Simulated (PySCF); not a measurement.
## Calculated properties of ethylisocyanate, `CCN=C=O`

Ethylisocyanate, C3H5NO.
SMILES with atom numbers: `[CH3:1][CH2:2][N:3]=[C:4]=[O:5]` (hydrogens: H6, H7, H8 on C1; H9, H10 on C2)

Cartesian coordinates in Å at the PBE0-D3(BJ)/def2-TZVP level; atoms count from 1:
```
atom  x, y, z in Å
C1    -1.0657   -0.4333    0.0570
C2    -0.1992    0.8030   -0.0717
N3     1.1889    0.5033   -0.2802
C4     1.9782   -0.3616   -0.0407
O5     2.8329   -1.1399    0.1334
H6    -2.1103   -0.1472    0.1976
H7    -0.9973   -1.0503   -0.8410
H8    -0.7591   -1.0374    0.9137
H9    -0.5324    1.4158   -0.9123
H10   -0.2859    1.4269    0.8233
```

From PBE0-D3(BJ)/def2-TZVP geometry optimisation, gas phase (PySCF):

```yaml
Point_group: C1
Rotational_constants_A_B_C: 14.925, 2.981, 2.573 GHz
```

B97-2/pcSseg-2 ground state and GIAO shieldings, non-relativistic (PySCF):

```yaml
Dipole_moment: 3.11 D
HOMO_energy: -7.77 eV
LUMO_energy: 0.27 eV
HOMO–LUMO_gap: 8.04 eV
13C_chemical_shifts_computed_TMS_as_zero_by_class: 128.9 (C4), 42.2 (C2), 20.7 (C1) ppm
1H_chemical_shifts_computed_TMS_as_zero_by_class: 3.21 (H9/H10), 1.33 (H6/H7/H8) ppm
Isotropic_shieldings_of_nuclei_other_than_C_and_H_by_class: 213 (N3), 193 (O5) ppm
```

Monoisotopic mass (most abundant isotopes): 71.0371 u.

In atomic units the dipole is 1.22 e·bohr (1 au = 2.5417 D). The rotational constants make it an asymmetric top with κ = (2B − A − C)/(A − C) = -0.93, nearer the prolate limit (−1). With B = h/(8π²I), that is 505.379 GHz u Å² over I, the principal moments of inertia are 33.9, 169.6 and 196.4 u Å² (most abundant isotopes); the inertial defect Ic − Ia − Ib is -7.1 u Å² (zero for a rigid planar frame, negative otherwise).

Isolated species at its PBE0-D3(BJ)/def2-TZVP geometry (one conformer only). NMR classes are plain means over equivalent atoms (diastereotopic ones count apart unless rotation or inversion swaps them), as if these changed places fast; in this geometry the members of some classes differ.

Wall time of the runs with 10 atoms in the input: B97-2/pcSseg-2 NMR shielding, 25 s; PBE0-D3(BJ)/def2-TZVP geometry optimisation, 85 s. They ran on one thread of Arm Neoverse V1. The times give a sense of scale, and aren't a controlled comparison. The hosts were shared with other jobs, which can slow a run.
